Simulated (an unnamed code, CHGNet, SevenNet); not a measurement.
HgI2 (P4₂/nmc, No. 137): properties by level of theory

| level (code) | equilibrium lattice constant a (Å) | c axis length (Å) |
|---|---|---|
| CHGNet 0.3.0 (CHGNet) | 4.516 | 13.756 |
| CHGNet-r²SCAN (CHGNet) | 4.330 | 13.772 |
| SevenNet-0 (SevenNet) | 4.543 | 13.384 |
| SevenNet-l3i5 (SevenNet) | 4.496 | 14.101 |
| PBEsol (unnamed code) | 4.399 | 12.397 |

Caveats: the relaxation could not lower the start's symmetry, so the cell can be a saddle point above a distorted one (CHGNet 0.3.0, CHGNet-r²SCAN, SevenNet-0, SevenNet-l3i5, PBEsol). The unnamed code's density-functional and Hartree–Fock values are scalar-relativistic unless marked +SOC, with PAW data made under PBE.

The unnamed code is an electronic-structure program.
